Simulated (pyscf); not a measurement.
Elementary routes open to H₂B–NH₂ (SMILES BN) + H• (SMILES [H]) in the gas phase (doublet surface):
A. [H₂B–NH]• (SMILES B[NH]) + H₂ (SMILES [H][H]) (H–N broken; H–H formed)
B. [HB–NH₂]• (SMILES [BH]N) + H₂ (SMILES [H][H]) (B–H broken; H–H formed)

Optimised with ωB97X-D3(BJ)/def2-SVP in PySCF.

Q: Rank the routes by free-energy barrier at 1200 K, lowest first, for ωB97M-D3(BJ)/def2-TZVP energies (ideal gas, 1 atm, RRHO with modes under 100 cm⁻¹ raised to 100, one conformer, R ln 2 for chiral ones without a mode under 150 cm⁻¹).

A: B (33.3 kcal/mol), A (41.0 kcal/mol)

Route B is the fastest of these, ahead of the next by 7.7 kcal/mol. The products of A lie at ΔG = -4.5 kcal/mol. With the def2-SVP energies of the optimisation, the products of A and B are almost equally stable at 1200 K, so no clear thermodynamic preference follows. At 298 K B is still the fastest. Only these routes are compared; each barrier is that of the saddle found, and lower ones may exist.
